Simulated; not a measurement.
fcc Co (high-temperature phase)

The numbers are results of PBEsol (PAW), not measurements.

Numerical settings: plane-wave cutoff 500 eV, 28×28×20 k mesh (along the axes of the cell as run), Fermi–Dirac smearing 0.1 eV, no spin polarisation, no spin polarisation, scalar-relativistic PAW data made under PBE.

Cell (relaxed at this level):

```cif
data_Co2
_chemical_formula_sum 'Co2'
_space_group_name_H-M_alt 'P 1'
_space_group_IT_number 1
_cell_length_a 2.41084
_cell_length_b 2.41084
_cell_length_c 3.40933
_cell_angle_alpha 90.000
_cell_angle_beta 90.000
_cell_angle_gamma 90.000
loop_
_space_group_symop_operation_xyz
  'x, y, z'
loop_
_atom_site_label
_atom_site_type_symbol
_atom_site_fract_x
_atom_site_fract_y
_atom_site_fract_z
_atom_site_occupancy
Co1 Co 0.00000 0.00000 0.00000 1
Co2 Co 0.50000 0.50000 0.50000 1
```

* **band gap**: zero (no gap)

Note: the volume lies 11 % below that of the published cell.

The computed numbers hold no vibrational or temperature effects.

Cost on a shared machine: about 2.5 core-minutes (a rough figure).
